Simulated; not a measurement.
GeSe (Pnma, No. 62) was calculated with r²SCAN0 (PAW).

Numerical settings: plane-wave cutoff 520 eV, 2×6×6 k mesh (along the axes of the cell as run), Fermi–Dirac smearing 0.01 eV, scalar-relativistic PAW data made under PBE.

Cell (measured lattice):

```cif
data_Ge4Se4
_chemical_formula_sum 'Ge4 Se4'
_space_group_name_H-M_alt 'Pnma'
_space_group_IT_number 62
_space_group_name_Hall '-P 2ac 2n'
_cell_length_a 10.82000
_cell_length_b 3.85000
_cell_length_c 4.40000
_cell_angle_alpha 90.000
_cell_angle_beta 90.000
_cell_angle_gamma 90.000
loop_
_atom_site_label
_atom_site_type_symbol
_atom_site_symmetry_multiplicity
_atom_site_Wyckoff_symbol
_atom_site_fract_x
_atom_site_fract_y
_atom_site_fract_z
_atom_site_occupancy
Ge1 Ge 4 c 0.12100 0.25000 0.11100 1
Se1 Se 4 c 0.35400 0.25000 0.00000 1
```

Task: Predict the band gap and smallest direct gap on the k points sampled.

Result: 
- band gap = 1.95 eV (on the SCF k mesh) (indirect)
- smallest direct gap on the k points sampled = 2.19 eV

Note: cell and atoms aren't relaxed at this level (largest force component 0.33 eV/Å, pressure -0.2 GPa).

Spin–orbit coupling is not included.

Computed values are for the static lattice.

Computing time: very roughly 9 core-minutes.
